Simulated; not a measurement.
Results at the PBE0-D4/def2-TZVP geometry: HOMO energy (B3LYP/def2-TZVPP) -7.25 eV; HOMO energy (PBE/def2-TZVPP) -5.87 eV; LUMO energy (PBE/def2-TZVPP) -2.74 eV.

Each molecule was computed in one conformer, which needn't be the lowest.

(1) Which molecule gave them?
A. `C#CC(C)OC`
B. `C=C=C(C)OC`
C. `C#CCOCC`
D. `C=C(C=O)CC`

Results:

(1) D. The others give `C#CC(C)OC`: -7.50, -6.14, -0.34; `C=C=C(C)OC`: -6.30, -5.29, -0.84; `C#CCOCC`: -7.52, -6.15, -0.46.

B3LYP here is the variant with VWN-RPA as its local correlation; programs differ in this.

Wall-clock times of runs on species here: PBE0-D4/def2-TZVP vibrational analysis (2 runs), 3.2 to 3.5 min each. They ran on 4 threads of Arm Neoverse V2 (where recorded). Some shared hosts; development build.
